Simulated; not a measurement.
A nudged elastic band was laid between two geometries of C$_{3}$H$_{4}$FNO (10 atoms, charge 0, multiplicity 1).

These are results of RKS BHLYP-D4/def2-SVP, not measurements.

| Quantity | Value |
| --- | --- |
| movable images | 9 |
| climbing image | yes |
| spring | 5.0 eV/Å² |
| optimiser | quadratic models (default) |
| start path | through a guess of the saddle point |
| force threshold | 0.05 eV/Å |
| iteration limit | 55 |
| end points | relaxed |

First end point:

```xyz
10
Properties=species:S:1:pos:R:3
O -0.407 -1.520 -0.901
C 0.307 -0.790 0.002
F 1.491 -0.376 -0.547
C -0.507 0.414 0.383
C -0.070 1.746 0.055
N 0.141 1.457 1.241
H 0.030 -2.354 -1.058
H 0.580 -1.380 0.888
H -1.554 0.186 0.578
H 0.071 2.566 -0.638
```

Last end point:

```xyz
10
Properties=species:S:1:pos:R:3
O 0.423 -0.815 -1.206
C 0.091 -0.896 0.113
F 1.109 -1.478 0.821
C -0.170 0.478 0.655
C -0.394 1.611 -0.205
N 0.753 1.593 0.256
H 0.588 -1.691 -1.546
H -0.785 -1.539 0.281
H -0.513 0.478 1.690
H -1.019 2.207 -0.860
```

**Question.** What changes between the two ends?

**Answer.** No bond is made or broken. The dihedral F3–C2–C4–H9 goes from 165 to -63°.

**Question.** What energy profile does the band end with?

**Answer.** It converged. The highest image is number 6 of 0 to 10, 0.111 eV above the first end and 0.058 eV above the last; the last end lies 0.054 eV above the first. A vibrational analysis at the climbing image gives one clearly imaginary mode, 68i cm⁻¹: a first-order saddle point.

```
image  path coordinate (Å)  energy (eV)  dihedral F3–C2–C4–H9 (°)
    0                 0.00        0.000                       165
    1                 0.37        0.007                       176
    2                 0.74        0.027                      -173
    3                 1.11        0.056                      -161
    4                 1.49        0.085                      -149
    5                 1.86        0.105                      -137
    6                 2.23        0.111                      -125
    7                 2.67        0.102                      -109
    8                 3.10        0.083                       -94
    9                 3.54        0.063                       -78
   10                 3.98        0.054                       -63
```

**Question.** What is the geometry of the highest image?

**Answer.** 
```xyz
10
Properties=species:S:1:pos:R:3
O -0.069 -1.012 -1.199
C 0.205 -0.872 0.135
F 1.557 -0.878 0.317
C -0.378 0.434 0.618
C -0.240 1.623 -0.180
N 0.560 1.597 0.765
H 0.318 -1.827 -1.516
H -0.187 -1.711 0.724
H -1.170 0.347 1.361
H -0.514 2.247 -1.022
```

**Question.** What are the harmonic wavenumbers there?

**Answer.** 68i, 258, 275, 389, 539, 571, 778, 852, 881, 924, 1067, 1097, 1155, 1240, 1284, 1341, 1444, 1455, 1531, 1877, 3128, 3218, 3337, 3976 cm⁻¹.

The run took 3.4 min on 2 threads of Arm Neoverse V1, with other jobs on the host, peak memory 0.23 GiB.
